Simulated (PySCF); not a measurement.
Isomers of C4H8. Gas-phase values, no solvent. One relaxed conformer stands for each flexible species; it need not be the lowest. Strings in code marks are SMILES.

These are PBE-D3(BJ)/def2-TZVP // CAM-B3LYP-D3(BJ)/def2-TZVP (PySCF 2.14.0) values and carry that method's errors. All candidates: neutral, multiplicity 1. Excitations are Tamm–Dancoff values on a coarser integration grid. The basis has no diffuse functions, so Rydberg states are missing or too high.

| Quantity | Value |
|---|---|
| HOMO | -5.95 eV |
| HOMO–LUMO gap | 5.51 eV |
| brightest of the four lowest singlets (TDA) | 7.53 eV |

Task: Name which member has these values.
A. `C=C(C)C`
B. `C/C=C\C`
C. `C=CCC` (C–C–C–C torsion 120°)

Result: A, `C=C(C)C`. The others give `C=CCC` (C–C–C–C torsion 120°): -6.27 eV, 5.64 eV, 7.54 eV; `C/C=C\C`: -5.80 eV, 5.58 eV, 7.72 eV
